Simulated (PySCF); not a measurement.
Work out the structure from these simulated measurements.

Formula: C3H8S.

- 1H NMR: chemical shifts (computed TMS as zero) by class: 2.30 (2 H), 1.54 (2 H), 1.40 (1 H), 1.01 (3 H) ppm [GIAO PBE0/pcSseg-1]
- Dipole: 1.88 D [PBE0/pcSseg-1]
- 13C NMR: chemical shifts (computed TMS as zero) by class: 35.6 (1 C), 33.7 (1 C), 16.6 (1 C) ppm [GIAO PBE0/pcSseg-1]
- NMR, other nuclei: isotropic shieldings of nuclei other than C and H, by class: 578 (1 S) ppm [GIAO PBE0/pcSseg-1]
- Rotational structure: rotational constants A, B, C: 23.844, 2.379, 2.279 GHz [GFN2-xTB]

Gas-phase values; electronic properties from PySCF, density fitting. Levels stand in brackets. One conformer (not necessarily the lowest) at the GFN2-xTB geometry, without solvent, vibrations or thermal averaging. NMR values are class means; diastereotopic atoms form classes of their own.

**Question.** Propose a structure and show how it fits.

**Answer.** Numbering: `[CH3:1][CH2:2][CH2:3][SH:4]`. Its formula, C3H8S, gives 0 degrees of unsaturation, so no ring and no π bond. 3 carbons fall into 3 classes; from least to most shielded: chain CH2 carbon [C2] (35.6 ppm), sp3 carbon bound to sulfur [C3] (33.7 ppm), methyl carbon [C1] (16.6 ppm). Hydrogen classes from least to most shielded: 2 H on an sp3 carbon bound to sulfur, C3 (2.30 ppm, a mean of values up to 0.7 ppm apart in this geometry), 2 H on a chain CH2 carbon, C2 (1.54 ppm, a mean of values up to 0.6 ppm apart in this geometry), 1 H on a thiol sulfur, S4 (1.40 ppm), 3 H on a methyl carbon, C1 (1.01 ppm). The other shieldings belong to: 578 ppm, thiol sulfur [S4]. By its constants the optimised geometry is an asymmetric top. Structure: `CCCS` (C3H8S). Computed isomers that give other values at the same levels: `CC(C)S` (13C chemical shifts (computed TMS as zero) by class: 39.2 (1 C), 31.9 (2 C) ppm); `CCSC` (ethyl methyl sulfide) (13C chemical shifts (computed TMS as zero) by class: 35.4 (1 C), 19.4 (1 C), 16.7 (1 C) ppm). The assignments are read from this structure; whether some other isomer fits the data as well wasn't checked.

Shape of the structure used: `[CH3:1][CH2:2][CH2:3][SH:4]`: C1–C2–C3–S4 -179°, H–S4–C3–C2 -61°.

Of two timed runs behind this (PBE0/pcSseg-1 NMR shielding; inputs of 12 atoms), the shorter took 7.1 s of wall time and the longer 8.1 s, on one thread (processor not recorded).
